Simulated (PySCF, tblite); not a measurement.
# HF: diradical character, part 3 of 4

tblite 0.8.0 and PySCF 2.14.0. Atoms count from 0. The steps go on from the part before.

### 21 Diradical character (HF (triplet)): wB97X/def2-TZVP, geometry of multiplicity 1, stretch at 1.33 Å

What the job is given:

```
{"job": {"kind": "bs", "xc": "wB97X", "grid": 1, "basis": "def2-TZVP", "rks": true}, "charge": 0, "high_spin_multiplicity": 3, "spin_sites": [[[0], 1], [[1], 1]]}
F      0.462729    -0.006665    -0.004646
H     -0.871190     0.016341    -0.032203
```

Level: wB97X/def2-TZVP high-spin, broken-symmetry and restricted single points, gas phase.

What it wrote:

```text
high-spin state, multiplicity 3
final grid: 7776 points
cycle   1  E = -100.1944355728  dE = -6.032e-03  |g| = 1.980e-02  |ddm| = 1.038e-01
cycle   2  E = -100.1946785655  dE = -2.430e-04  |g| = 5.673e-03  |ddm| = 2.499e-02
cycle   3  E = -100.1947166604  dE = -3.809e-05  |g| = 4.061e-03  |ddm| = 1.049e-02
cycle   4  E = -100.1947263923  dE = -9.732e-06  |g| = 1.022e-03  |ddm| = 4.917e-03
cycle   5  E = -100.1947284466  dE = -2.054e-06  |g| = 1.183e-04  |ddm| = 3.310e-03
cycle   6  E = -100.1947284650  dE = -1.841e-08  |g| = 1.408e-05  |ddm| = 2.649e-04
cycle   7  E = -100.1947284653  dE = -2.737e-10  |g| = 5.072e-06  |ddm| = 3.305e-05
converged SCF energy = -100.1947284653

broken-symmetry state, M_S = 0, start: spins of the second site flipped
final grid: 7776 points
cycle   1  E = -100.1882456269  dE =  1.829e-02  |g| = 1.778e-02  |ddm| = 1.814e-01
cycle   2  E = -100.1885210074  dE = -2.754e-04  |g| = 6.038e-03  |ddm| = 3.842e-02
cycle   3  E = -100.1885616953  dE = -4.069e-05  |g| = 2.909e-03  |ddm| = 1.559e-02
cycle   4  E = -100.1885694901  dE = -7.795e-06  |g| = 1.086e-03  |ddm| = 6.769e-03
cycle   5  E = -100.1885754344  dE = -5.944e-06  |g| = 1.197e-03  |ddm| = 4.181e-03
cycle   6  E = -100.1885749721  dE =  4.623e-07  |g| = 1.150e-03  |ddm| = 2.103e-04
cycle   7  E = -100.1885698612  dE =  5.111e-06  |g| = 5.610e-05  |ddm| = 4.793e-03
cycle   8  E = -100.1885698650  dE = -3.836e-09  |g| = 1.897e-05  |ddm| = 1.546e-04
converged SCF energy = -100.1885698650

<S^2> high spin = 2.0026, broken symmetry = 1.0022
E(HS) - E(BS) = -1351.66 cm-1
J_noodleman = 1351.66 cm-1
J_unprojected = 675.83 cm-1
J_yamaguchi = 1351.09 cm-1

restricted closed-shell singlet
final grid: 7776 points
cycle   1  E = -100.3825370925  dE =  5.793e-02  |g| = 7.200e-02  |ddm| = 6.380e-02
cycle   2  E = -100.3831076977  dE = -5.706e-04  |g| = 5.014e-02  |ddm| = 4.662e-02
cycle   3  E = -100.3833737851  dE = -2.661e-04  |g| = 1.752e-02  |ddm| = 2.129e-02
cycle   4  E = -100.3834199120  dE = -4.613e-05  |g| = 3.281e-03  |ddm| = 7.687e-03
cycle   5  E = -100.3834222375  dE = -2.326e-06  |g| = 2.729e-04  |ddm| = 2.837e-03
cycle   6  E = -100.3834222892  dE = -5.160e-08  |g| = 2.831e-05  |ddm| = 6.000e-04
cycle   7  E = -100.3834222897  dE = -5.472e-10  |g| = 2.503e-06  |ddm| = 6.573e-05
converged SCF energy = -100.3834222897
```

Run time: 0.7 s. Hardware: 1 thread of AMD EPYC 7B13, shared host.

J and the spin gap of this run are not to be taken as properties: a closed-shell solution lies below the broken-symmetry one; the high-spin state is followed from long bonds and may not be the lowest.

In short:

| quantity | value |
| --- | --- |
| closed shell less high spin | -118.4 kcal/mol |

### 22 Diradical character (HF (triplet)): CASSCF and SC-NEVPT2/def2-TZVP (2,2), geometry of multiplicity 1, stretch at 1.33 Å

What the job is given:

```
{"job": {"kind": "cas", "basis": "def2-TZVP", "active": "magnetic", "orbitals": "low", "zfs": false}, "charge": 0, "high_spin_multiplicity": 3, "spin_sites": [[[0], 1], [[1], 1]]}
F      0.462729    -0.006665    -0.004646
H     -0.871190     0.016341    -0.032203
```

With the program's defaults for keys left out, this is: CASSCF and SC-NEVPT2/def2-TZVP spin states, gas phase.

What it wrote:

```text
start orbitals: those of the previous point
active space: 2 electrons in 2 orbitals, 4 closed; orbitals optimised for multiplicities 1
macro   0  E = -99.6359618252  dE =  0.000e+00  |g| = 2.880e+00
macro   1  E = -99.8272631019  dE = -1.913e-01  |g| = 2.652e-01
macro   2  E = -99.8330974754  dE = -5.834e-03  |g| = 6.227e-02
macro   3  E = -99.8334163488  dE = -3.189e-04  |g| = 2.220e-02
macro   4  E = -99.8334851616  dE = -6.881e-05  |g| = 1.034e-02
macro   5  E = -99.8334960128  dE = -1.085e-05  |g| = 4.227e-03
macro   6  E = -99.8334984352  dE = -2.422e-06  |g| = 1.374e-03
macro   7  E = -99.8334986323  dE = -1.970e-07  |g| = 6.747e-04
macro   8  E = -99.8334989382  dE = -3.059e-07  |g| = 1.587e-03
macro   9  E = -99.8335004136  dE = -1.475e-06  |g| = 3.659e-03
macro  10  E = -99.8335083567  dE = -7.943e-06  |g| = 8.496e-03
macro  11  E = -99.8335515257  dE = -4.317e-05  |g| = 1.985e-02
macro  12  E = -99.8337909888  dE = -2.395e-04  |g| = 4.707e-02
macro  13  E = -99.8351776383  dE = -1.387e-03  |g| = 1.158e-01
macro  14  E = -99.8437095049  dE = -8.532e-03  |g| = 3.083e-01
macro  15  E = -99.8742023868  dE = -3.049e-02  |g| = 3.660e-01
macro  16  E = -99.9247183508  dE = -5.052e-02  |g| = 5.792e-01
macro  17  E = -99.9432818438  dE = -1.856e-02  |g| = 4.491e-01
macro  18  E = -99.9709597168  dE = -2.768e-02  |g| = 2.208e-01
macro  19  E = -99.9940115953  dE = -2.305e-02  |g| = 2.278e-01
macro  20  E = -100.0033054464  dE = -9.294e-03  |g| = 1.690e-01
macro  21  E = -100.0087206114  dE = -5.415e-03  |g| = 1.468e-01
macro  22  E = -100.0104872155  dE = -1.767e-03  |g| = 4.271e-02
macro  23  E = -100.0109207766  dE = -4.336e-04  |g| = 1.731e-02
macro  24  E = -100.0109480015  dE = -2.722e-05  |g| = 7.643e-03
macro  25  E = -100.0109656741  dE = -1.767e-05  |g| = 5.201e-03
macro  26  E = -100.0109700027  dE = -4.329e-06  |g| = 4.192e-03
macro  27  E = -100.0109730242  dE = -3.021e-06  |g| = 1.549e-03
macro  28  E = -100.0109735069  dE = -4.827e-07  |g| = 7.298e-04
macro  29  E = -100.0109736369  dE = -1.300e-07  |g| = 3.409e-04
macro  30  E = -100.0109736560  dE = -1.904e-08  |g| = 1.256e-04
CASSCF converged, mean energy = -100.0109736560
2S+1 = 3  root 0  E(CAS) = -99.74198395  E(NEVPT2) = -99.99730026  occupations 1.000 1.000
2S+1 = 1  root 0  E(CAS) = -100.01097366  E(NEVPT2) = -100.24982222  occupations 1.899 0.101
```

Run time: 0.2 s. Hardware: 1 thread of AMD EPYC 7B13, shared host.

J and the spin gap of this run are not to be taken as properties: the high-spin state is followed from long bonds and may not be the lowest; the orbitals were optimised for multiplicity 1 alone, so the other state lies too high.

### 23 Diradical character (HF (triplet)): HF/def2-TZVP, geometry of multiplicity 1, stretch at 1.20 Å

What the job is given:

```
{"job": {"kind": "bs", "xc": "HF", "basis": "def2-TZVP", "rks": true}, "charge": 0, "high_spin_multiplicity": 3, "spin_sites": [[[0], 1], [[1], 1]]}
F      0.462729    -0.006665    -0.004646
H     -0.733198     0.013961    -0.029352
```

Level: HF/def2-TZVP high-spin, broken-symmetry and restricted single points, gas phase.

What it wrote:

```text
high-spin state, multiplicity 3
final grid: 16976 points
cycle   1  E = -99.8249167892  dE =  2.359e-02  |g| = 2.131e-02  |ddm| = 2.250e-01
cycle   2  E = -99.8252859497  dE = -3.692e-04  |g| = 8.989e-03  |ddm| = 4.023e-02
cycle   3  E = -99.8253854638  dE = -9.951e-05  |g| = 4.355e-03  |ddm| = 2.541e-02
cycle   4  E = -99.8254079913  dE = -2.253e-05  |g| = 1.395e-03  |ddm| = 1.247e-02
cycle   5  E = -99.8254115314  dE = -3.540e-06  |g| = 2.964e-04  |ddm| = 6.004e-03
cycle   6  E = -99.8254116387  dE = -1.073e-07  |g| = 8.173e-05  |ddm| = 7.689e-04
cycle   7  E = -99.8254116459  dE = -7.260e-09  |g| = 2.446e-05  |ddm| = 1.980e-04
converged SCF energy = -99.8254116459

broken-symmetry state, M_S = 0, start: spins of the second site flipped
final grid: 16976 points
cycle   1  E = -99.8155725008  dE =  2.208e-02  |g| = 2.112e-02  |ddm| = 2.435e-01
cycle   2  E = -99.8159489608  dE = -3.765e-04  |g| = 8.529e-03  |ddm| = 4.450e-02
cycle   3  E = -99.8160466994  dE = -9.774e-05  |g| = 3.682e-03  |ddm| = 2.785e-02
cycle   4  E = -99.8160650109  dE = -1.831e-05  |g| = 1.199e-03  |ddm| = 1.259e-02
cycle   5  E = -99.8160673876  dE = -2.377e-06  |g| = 2.693e-04  |ddm| = 5.230e-03
cycle   6  E = -99.8160674731  dE = -8.545e-08  |g| = 6.064e-05  |ddm| = 8.479e-04
cycle   7  E = -99.8160674768  dE = -3.690e-09  |g| = 1.953e-05  |ddm| = 1.095e-04
converged SCF energy = -99.8160674768

<S^2> high spin = 2.0051, broken symmetry = 1.0045
E(HS) - E(BS) = -2050.81 cm-1
J_noodleman = 2050.81 cm-1
J_unprojected = 1025.40 cm-1
J_yamaguchi = 2049.47 cm-1

restricted closed-shell singlet
final grid: 16976 points
cycle   1  E = -100.0025811240  dE =  6.206e-02  |g| = 4.914e-02  |ddm| = 5.323e-02
cycle   2  E = -100.0029909506  dE = -4.098e-04  |g| = 2.268e-02  |ddm| = 3.110e-02
cycle   3  E = -100.0030535577  dE = -6.261e-05  |g| = 5.487e-03  |ddm| = 9.624e-03
cycle   4  E = -100.0030614243  dE = -7.867e-06  |g| = 1.909e-03  |ddm| = 3.427e-03
cycle   5  E = -100.0030627467  dE = -1.322e-06  |g| = 3.615e-04  |ddm| = 1.858e-03
cycle   6  E = -100.0030628411  dE = -9.437e-08  |g| = 6.838e-05  |ddm| = 5.356e-04
cycle   7  E = -100.0030628433  dE = -2.252e-09  |g| = 5.011e-06  |ddm| = 8.788e-05
converged SCF energy = -100.0030628433
```

Wall time 0.2 s (1 thread of AMD EPYC 7B13, shared host).

J and the spin gap of this run are not to be taken as properties: a closed-shell solution lies below the broken-symmetry one; the high-spin state is followed from long bonds and may not be the lowest.

From this job:

| quantity | value |
| --- | --- |
| closed shell less high spin | -111.5 kcal/mol |

### 24 Diradical character (HF (triplet)): wB97X/def2-TZVP, geometry of multiplicity 1, stretch at 1.20 Å

What the job is given:

```
{"job": {"kind": "bs", "xc": "wB97X", "grid": 1, "basis": "def2-TZVP", "rks": true}, "charge": 0, "high_spin_multiplicity": 3, "spin_sites": [[[0], 1], [[1], 1]]}
F      0.462729    -0.006665    -0.004646
H     -0.733198     0.013961    -0.029352
```

Level: wB97X/def2-TZVP high-spin, broken-symmetry and restricted single points, gas phase.

What it wrote:

```text
high-spin state, multiplicity 3
final grid: 7776 points
cycle   1  E = -100.1699951382  dE = -5.875e-03  |g| = 1.906e-02  |ddm| = 1.040e-01
cycle   2  E = -100.1701835810  dE = -1.884e-04  |g| = 4.982e-03  |ddm| = 2.749e-02
cycle   3  E = -100.1702067365  dE = -2.316e-05  |g| = 3.554e-03  |ddm| = 1.073e-02
cycle   4  E = -100.1702122942  dE = -5.558e-06  |g| = 7.298e-04  |ddm| = 4.592e-03
cycle   5  E = -100.1702132697  dE = -9.755e-07  |g| = 1.112e-04  |ddm| = 2.778e-03
cycle   6  E = -100.1702132854  dE = -1.571e-08  |g| = 1.644e-05  |ddm| = 2.699e-04
cycle   7  E = -100.1702132857  dE = -2.818e-10  |g| = 5.454e-06  |ddm| = 4.704e-05
converged SCF energy = -100.1702132857

broken-symmetry state, M_S = 0, start: spins of the second site flipped
final grid: 7776 points
cycle   1  E = -100.1626181937  dE =  2.493e-02  |g| = 1.823e-02  |ddm| = 2.248e-01
cycle   2  E = -100.1629267895  dE = -3.086e-04  |g| = 8.399e-03  |ddm| = 4.786e-02
cycle   3  E = -100.1633551634  dE = -4.284e-04  |g| = 1.170e-02  |ddm| = 4.083e-02
cycle   4  E = -100.1702606046  dE = -6.905e-03  |g| = 4.812e-02  |ddm| = 1.384e-01
cycle   5  E = -100.1629810366  dE =  7.280e-03  |g| = 3.056e-03  |ddm| = 1.793e-01
cycle   6  E = -100.1629953430  dE = -1.431e-05  |g| = 1.942e-03  |ddm| = 8.010e-03
cycle   7  E = -100.1629861620  dE =  9.181e-06  |g| = 7.347e-04  |ddm| = 5.760e-03
cycle   8  E = -100.1629861833  dE = -2.127e-08  |g| = 3.374e-04  |ddm| = 2.043e-03
cycle   9  E = -100.1629860287  dE =  1.546e-07  |g| = 8.186e-05  |ddm| = 1.134e-03
cycle  10  E = -100.1629860215  dE =  7.256e-09  |g| = 1.634e-05  |ddm| = 1.758e-04
converged SCF energy = -100.1629860215

<S^2> high spin = 2.0023, broken symmetry = 1.0020
E(HS) - E(BS) = -1586.20 cm-1
J_noodleman = 1586.20 cm-1
J_unprojected = 793.10 cm-1
J_yamaguchi = 1585.73 cm-1

restricted closed-shell singlet
final grid: 7776 points
cycle   1  E = -100.4179516309  dE =  5.440e-02  |g| = 6.372e-02  |ddm| = 5.474e-02
cycle   2  E = -100.4184345733  dE = -4.829e-04  |g| = 4.082e-02  |ddm| = 3.939e-02
cycle   3  E = -100.4186074469  dE = -1.729e-04  |g| = 1.360e-02  |ddm| = 1.677e-02
cycle   4  E = -100.4186344392  dE = -2.699e-05  |g| = 2.711e-03  |ddm| = 5.975e-03
cycle   5  E = -100.4186360017  dE = -1.563e-06  |g| = 2.344e-04  |ddm| = 2.227e-03
cycle   6  E = -100.4186360354  dE = -3.371e-08  |g| = 2.378e-05  |ddm| = 4.518e-04
cycle   7  E = -100.4186360358  dE = -3.825e-10  |g| = 2.046e-06  |ddm| = 5.455e-05
converged SCF energy = -100.4186360358
```

Run time: 0.8 s. Hardware: 1 thread of AMD EPYC 7B13, shared host.

J and the spin gap of this run are not to be taken as properties: a closed-shell solution lies below the broken-symmetry one; the high-spin state is followed from long bonds and may not be the lowest.

In short:

| quantity | value |
| --- | --- |
| closed shell less high spin | -155.9 kcal/mol |

### 25 Diradical character (HF (triplet)): CASSCF and SC-NEVPT2/def2-TZVP (2,2), geometry of multiplicity 1, stretch at 1.20 Å

What the job is given:

```
{"job": {"kind": "cas", "basis": "def2-TZVP", "active": "magnetic", "orbitals": "low", "zfs": false}, "charge": 0, "high_spin_multiplicity": 3, "spin_sites": [[[0], 1], [[1], 1]]}
F      0.462729    -0.006665    -0.004646
H     -0.733198     0.013961    -0.029352
```

With the program's defaults for keys left out, this is: CASSCF and SC-NEVPT2/def2-TZVP spin states, gas phase.

What it wrote:

```text
start orbitals: those of the previous point
active space: 2 electrons in 2 orbitals, 4 closed; orbitals optimised for multiplicities 1
macro   0  E = -99.8751257385  dE =  0.000e+00  |g| = 3.502e+00
macro   1  E = -100.0373532519  dE = -1.622e-01  |g| = 3.479e-01
macro   2  E = -100.0416829726  dE = -4.330e-03  |g| = 8.445e-02
macro   3  E = -100.0420057891  dE = -3.228e-04  |g| = 2.465e-02
macro   4  E = -100.0420306448  dE = -2.486e-05  |g| = 8.473e-03
macro   5  E = -100.0420335782  dE = -2.933e-06  |g| = 2.724e-03
macro   6  E = -100.0420339651  dE = -3.870e-07  |g| = 8.386e-04
macro   7  E = -100.0420340001  dE = -3.497e-08  |g| = 3.165e-04
macro   8  E = -100.0420340049  dE = -4.778e-09  |g| = 1.633e-04
CASSCF converged, mean energy = -100.0420340049
2S+1 = 3  root 0  E(CAS) = -99.64022606  E(NEVPT2) = -99.93018409  occupations 1.000 1.000
2S+1 = 1  root 0  E(CAS) = -100.04203400  E(NEVPT2) = -100.28526307  occupations 1.938 0.062
```

It took 0.1 s on 1 thread of AMD EPYC 7B13, shared host.

J and the spin gap of this run are not to be taken as properties: the high-spin state is followed from long bonds and may not be the lowest; the orbitals were optimised for multiplicity 1 alone, so the other state lies too high.

### 26 Diradical character (HF (triplet)): HF/def2-TZVP, geometry of multiplicity 1, stretch at 1.06 Å

What the job is given:

```
{"job": {"kind": "bs", "xc": "HF", "basis": "def2-TZVP", "rks": true}, "charge": 0, "high_spin_multiplicity": 3, "spin_sites": [[[0], 1], [[1], 1]]}
F      0.462729    -0.006665    -0.004646
H     -0.595207     0.011581    -0.026502
```

With the program's defaults for keys left out, this is: HF/def2-TZVP high-spin, broken-symmetry and restricted single points, gas phase.

What it wrote:

```text
high-spin state, multiplicity 3
final grid: 16976 points
cycle   1  E = -99.7884776548  dE =  4.379e-02  |g| = 2.960e-02  |ddm| = 3.627e-01
cycle   2  E = -99.7891974120  dE = -7.198e-04  |g| = 1.280e-02  |ddm| = 6.685e-02
cycle   3  E = -99.7893810556  dE = -1.836e-04  |g| = 6.681e-03  |ddm| = 4.163e-02
cycle   4  E = -99.7894443498  dE = -6.329e-05  |g| = 1.873e-03  |ddm| = 3.091e-02
cycle   5  E = -99.7894513803  dE = -7.031e-06  |g| = 3.322e-04  |ddm| = 1.276e-02
cycle   6  E = -99.7894515185  dE = -1.382e-07  |g| = 9.704e-05  |ddm| = 1.260e-03
cycle   7  E = -99.7894515281  dE = -9.566e-09  |g| = 2.841e-05  |ddm| = 2.670e-04
converged SCF energy = -99.7894515281

broken-symmetry state, M_S = 0, start: spins of the second site flipped
final grid: 16976 points
cycle   1  E = -99.7781434747  dE =  4.229e-02  |g| = 2.906e-02  |ddm| = 3.920e-01
cycle   2  E = -99.7788899879  dE = -7.465e-04  |g| = 1.248e-02  |ddm| = 7.389e-02
cycle   3  E = -99.7790840259  dE = -1.940e-04  |g| = 6.467e-03  |ddm| = 4.664e-02
cycle   4  E = -99.7791450714  dE = -6.105e-05  |g| = 1.786e-03  |ddm| = 3.223e-02
cycle   5  E = -99.7791516936  dE = -6.622e-06  |g| = 3.039e-04  |ddm| = 1.334e-02
cycle   6  E = -99.7791519433  dE = -2.497e-07  |g| = 2.383e-04  |ddm| = 1.496e-03
cycle   7  E = -99.7791521175  dE = -1.742e-07  |g| = 3.179e-04  |ddm| = 4.696e-04
cycle   8  E = -99.7791517525  dE =  3.650e-07  |g| = 4.176e-05  |ddm| = 1.607e-03
cycle   9  E = -99.7791517521  dE =  3.989e-10  |g| = 7.480e-06  |ddm| = 1.407e-04
converged SCF energy = -99.7791517521

<S^2> high spin = 2.0046, broken symmetry = 1.0042
E(HS) - E(BS) = -2260.54 cm-1
J_noodleman = 2260.54 cm-1
J_unprojected = 1130.27 cm-1
J_yamaguchi = 2259.47 cm-1

restricted closed-shell singlet
final grid: 16976 points
cycle   1  E = -100.0403466064  dE =  7.700e-02  |g| = 5.512e-02  |ddm| = 5.974e-02
cycle   2  E = -100.0408768219  dE = -5.302e-04  |g| = 2.272e-02  |ddm| = 3.264e-02
cycle   3  E = -100.0409398354  dE = -6.301e-05  |g| = 5.847e-03  |ddm| = 9.728e-03
cycle   4  E = -100.0409485710  dE = -8.736e-06  |g| = 2.007e-03  |ddm| = 3.459e-03
cycle   5  E = -100.0409500240  dE = -1.453e-06  |g| = 3.691e-04  |ddm| = 1.873e-03
cycle   6  E = -100.0409501108  dE = -8.675e-08  |g| = 6.033e-05  |ddm| = 4.950e-04
cycle   7  E = -100.0409501124  dE = -1.655e-09  |g| = 4.939e-06  |ddm| = 7.765e-05
converged SCF energy = -100.0409501124
```

It took 0.1 s on 1 thread of AMD EPYC 7B13, shared host.

J and the spin gap of this run are not to be taken as properties: a closed-shell solution lies below the broken-symmetry one; the high-spin state is followed from long bonds and may not be the lowest.

In short:

| quantity | value |
| --- | --- |
| closed shell less high spin | -157.8 kcal/mol |

### 27 Diradical character (HF (triplet)): wB97X/def2-TZVP, geometry of multiplicity 1, stretch at 1.06 Å

What the job is given:

```
{"job": {"kind": "bs", "xc": "wB97X", "grid": 1, "basis": "def2-TZVP", "rks": true}, "charge": 0, "high_spin_multiplicity": 3, "spin_sites": [[[0], 1], [[1], 1]]}
F      0.462729    -0.006665    -0.004646
H     -0.595207     0.011581    -0.026502
```

With the program's defaults for keys left out, this is: wB97X/def2-TZVP high-spin, broken-symmetry and restricted single points, gas phase.

What it wrote:

```text
high-spin state, multiplicity 3
final grid: 7776 points
cycle   1  E = -100.1343611896  dE = -5.523e-03  |g| = 1.753e-02  |ddm| = 9.931e-02
cycle   2  E = -100.1345034079  dE = -1.422e-04  |g| = 3.767e-03  |ddm| = 3.280e-02
cycle   3  E = -100.1345155118  dE = -1.210e-05  |g| = 2.226e-03  |ddm| = 1.348e-02
cycle   4  E = -100.1345172104  dE = -1.699e-06  |g| = 4.106e-04  |ddm| = 3.914e-03
cycle   5  E = -100.1345174396  dE = -2.292e-07  |g| = 8.866e-05  |ddm| = 2.131e-03
cycle   6  E = -100.1345174479  dE = -8.300e-09  |g| = 2.011e-05  |ddm| = 2.440e-04
converged SCF energy = -100.1345174479

broken-symmetry state, M_S = 0, start: spins of the second site flipped
final grid: 7776 points
cycle   1  E = -100.3683712264  dE = -1.990e-01  |g| = 4.548e-01  |ddm| = 1.240e+00
cycle   2  E = -100.3728656140  dE = -4.494e-03  |g| = 5.393e-01  |ddm| = 4.137e-01
cycle   3  E = -100.4491025117  dE = -7.624e-02  |g| = 2.977e-02  |ddm| = 1.905e-01
cycle   4  E = -100.4498000757  dE = -6.976e-04  |g| = 9.587e-03  |ddm| = 2.594e-02
cycle   5  E = -100.4498905757  dE = -9.050e-05  |g| = 3.526e-03  |ddm| = 1.019e-02
cycle   6  E = -100.4499061921  dE = -1.562e-05  |g| = 1.194e-03  |ddm| = 4.258e-03
cycle   7  E = -100.4499090318  dE = -2.840e-06  |g| = 3.770e-04  |ddm| = 2.021e-03
cycle   8  E = -100.4499093170  dE = -2.852e-07  |g| = 4.109e-05  |ddm| = 7.915e-04
cycle   9  E = -100.4499093195  dE = -2.546e-09  |g| = 5.339e-06  |ddm| = 7.783e-05
converged SCF energy = -100.4499093195

<S^2> high spin = 2.0020, broken symmetry = 0.0000
E(HS) - E(BS) = 69220.51 cm-1
J_noodleman = -69220.51 cm-1
J_unprojected = -34610.26 cm-1
J_yamaguchi = -34575.04 cm-1

restricted closed-shell singlet
final grid: 7776 points
cycle   1  E = -100.4490629582  dE =  6.769e-02  |g| = 7.117e-02  |ddm| = 6.220e-02
cycle   2  E = -100.4497114053  dE = -6.484e-04  |g| = 4.114e-02  |ddm| = 4.193e-02
cycle   3  E = -100.4498828379  dE = -1.714e-04  |g| = 1.323e-02  |ddm| = 1.640e-02
cycle   4  E = -100.4499076019  dE = -2.476e-05  |g| = 2.839e-03  |ddm| = 5.860e-03
cycle   5  E = -100.4499092843  dE = -1.682e-06  |g| = 2.591e-04  |ddm| = 2.207e-03
cycle   6  E = -100.4499093192  dE = -3.485e-08  |g| = 2.496e-05  |ddm| = 4.314e-04
cycle   7  E = -100.4499093196  dE = -3.950e-10  |g| = 2.068e-06  |ddm| = 5.661e-05
converged SCF energy = -100.4499093196
```

It took 0.7 s on 1 thread of AMD EPYC 7B13, shared host.

The broken-symmetry state collapsed to a closed shell, so its J has no meaning.

J and the spin gap of this run are not to be taken as properties: the high-spin state is followed from long bonds and may not be the lowest.

Key values:

| quantity | value |
| --- | --- |
| closed shell less high spin | -197.9 kcal/mol |

### 28 Diradical character (HF (triplet)): CASSCF and SC-NEVPT2/def2-TZVP (2,2), geometry of multiplicity 1, stretch at 1.06 Å

What the job is given:

```
{"job": {"kind": "cas", "basis": "def2-TZVP", "active": "magnetic", "orbitals": "low", "zfs": false}, "charge": 0, "high_spin_multiplicity": 3, "spin_sites": [[[0], 1], [[1], 1]]}
F      0.462729    -0.006665    -0.004646
H     -0.595207     0.011581    -0.026502
```

With the program's defaults for keys left out, this is: CASSCF and SC-NEVPT2/def2-TZVP spin states, gas phase.

What it wrote:

```text
start orbitals: those of the previous point
active space: 2 electrons in 2 orbitals, 4 closed; orbitals optimised for multiplicities 1
macro   0  E = -99.6629034927  dE =  0.000e+00  |g| = 6.261e+00
macro   1  E = -100.0484958334  dE = -3.856e-01  |g| = 9.386e-01
macro   2  E = -100.0683206784  dE = -1.982e-02  |g| = 3.063e-01
macro   3  E = -100.0707650119  dE = -2.444e-03  |g| = 1.556e-01
macro   4  E = -100.0713259898  dE = -5.610e-04  |g| = 8.190e-02
macro   5  E = -100.0714014462  dE = -7.546e-05  |g| = 4.848e-02
macro   6  E = -100.0714354472  dE = -3.400e-05  |g| = 2.566e-02
macro   7  E = -100.0714516279  dE = -1.618e-05  |g| = 8.918e-03
macro   8  E = -100.0714531502  dE = -1.522e-06  |g| = 3.910e-03
macro   9  E = -100.0714533512  dE = -2.010e-07  |g| = 1.367e-03
macro  10  E = -100.0714533881  dE = -3.695e-08  |g| = 6.713e-04
macro  11  E = -100.0714533950  dE = -6.904e-09  |g| = 3.833e-04
macro  12  E = -100.0714533973  dE = -2.259e-09  |g| = 9.695e-05
CASSCF converged, mean energy = -100.0714533973
2S+1 = 3  root 0  E(CAS) = -99.47046274  E(NEVPT2) = -99.82542692  occupations 1.000 1.000
2S+1 = 1  root 0  E(CAS) = -100.07145340  E(NEVPT2) = -100.31657744  occupations 1.964 0.036
```

Run time: 0.1 s. Hardware: 1 thread of AMD EPYC 7B13, shared host.

J and the spin gap of this run are not to be taken as properties: the high-spin state is followed from long bonds and may not be the lowest; the orbitals were optimised for multiplicity 1 alone, so the other state lies too high.

(Continued in part 4 of 4.)
